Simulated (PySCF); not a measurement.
Gas-phase reaction: Al(CH3)3 + 5 H2O + C3H4 (cyclic) → Al(CH3)2OH + 4 CH3OH

Energies from PySCF, thermal terms from the rigid-rotor harmonic-oscillator model, ideal gas at 1 bar. † marks an energy on the PBE0/def2-TZVP geometry and frequencies. CCSD(T) freezes the core. All species are closed-shell singlets. Al(CH3)2OH: computed as isolated molecules; such fragments, hydroxides, amides, oligomers or adducts are transient or little studied in the gas. CCSD(T) isn't extrapolated to the basis-set limit.

CCSD(T)/def2-SVP† gives ΔH°(298 K) = -259 kJ.

Question: What do LDA/def2-TZVP†, PBE/def2-TZVP†, r2SCAN/def2-TZVP† give?

Answer: LDA/def2-TZVP†: -278 kJ; PBE/def2-TZVP†: -230 kJ; r2SCAN/def2-TZVP†: -247 kJ. For scale, ΔH°(298 K) is -259 kJ at this level, -236 kJ at ωB97M-V/def2-TZVP†, and runs from -367 to -190 kJ over the 18 levels computed.
